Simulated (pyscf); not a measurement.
Concerted two-bond exchange: HC≡C–CH₃ (SMILES C#CC) + HF (SMILES F) -> :HC–C(=CH₂)–F (SMILES [CH]C(=C)F) [singlet] + H₂ (SMILES [H][H])

Gas phase, singlet surface, charge 0. Bonds broken: C1–H4, F8–H9. Bonds formed: C2–F8, H4–H9. Optimised with ωB97X-D3(BJ)/def2-SVP in PySCF.

Transition state (Å):

```xyz
9

C     -1.2906     0.3883     0.3159
C     -0.1393    -0.0856    -0.3789
C      0.4788    -1.2387    -0.3909
H     -2.1763     0.9337    -0.7852
H     -1.9714    -0.3580     0.7443
H     -1.2598     1.3586     0.8261
H      1.3905    -1.3359    -0.9962
F      0.0606     1.1495    -1.3117
H     -1.4382     1.1872    -1.1917
```

One imaginary mode, 1266i cm⁻¹; descent along it reached the two sides named, in the forms told below.

```csv
bond,change,reactant side (Å),saddle,product side
C1–H4,breaks,1.099,1.515,3.8
F8–H9,breaks,0.932,1.504,2.453
C2–F8,forms,2.8,1.561,1.360
H4–H9,forms,2.7,0.880,0.760
```

Electronic energies relative to the separated reactants (kJ/mol):

```
level                   barrier  reaction energy  reverse barrier
----------------------  -------  ---------------  ---------------
ωB97X-D3(BJ)/def2-TZVP    496.3           +323.6            172.7
PBE/def2-TZVP             430.4           +316.1            114.4
r²SCAN/def2-TZVP          449.7           +317.6            132.1
B3LYP-D3(BJ)/def2-TZVP    471.5           +316.1            155.4
PBE0-D3(BJ)/def2-TZVP     473.3           +329.0            144.2
M06-2X/def2-TZVP          513.6           +339.6            174.0
ωB97M-D3(BJ)/def2-TZVP    493.5           +327.0            166.6
HF/def2-TZVP              585.4           +313.7            271.7
```

With ωB97M-D3(BJ)/def2-TZVP energies and thermal terms (ideal gas, 1 atm, RRHO with modes under 100 cm⁻¹ raised to 100, one conformer, R ln 2 for chiral ones without a mode under 150 cm⁻¹), in kJ/mol:

```
T (K)    ΔH‡    ΔG‡      ΔH      ΔG
-----  -----  -----  ------  ------
298    474.5  512.9  +304.8  +306.9
600    474.3  552.3  +307.9  +307.8
900    477.0  590.8  +311.3  +307.0
1200   480.3  628.2  +314.0  +305.2
```

On the reactant side the descent ends in a complex, 26.2 kJ/mol under the separated species and 522.6 kJ/mol under the saddle at ωB97X-D3(BJ)/def2-TZVP. This saddle turned up in a search for another step; its sides and bond changes are read from the two ends of the descent. The same reactants have a lower exit, to H₂C=C=CH₂ + HF (barrier +189.8 kJ/mol at ωB97M-D3(BJ)/def2-TZVP, against +493.5 kJ/mol here). :HC–C(=CH₂)–F [singlet] is an excited spin state, 18.0 kJ/mol over the triplet at ωB97X-D3(BJ)/def2-TZVP. :HC–C(=CH₂)–F [singlet] lies 217.1 kJ/mol over its isomer H₂C=C=CH–F (electronic energy, ωB97M-D3(BJ)/def2-TZVP). One saddle was located; it need not be the lowest between these sides. A restricted singlet here is unstable towards spin polarisation, as is usual where a triplet lies low; its energy is less safe.
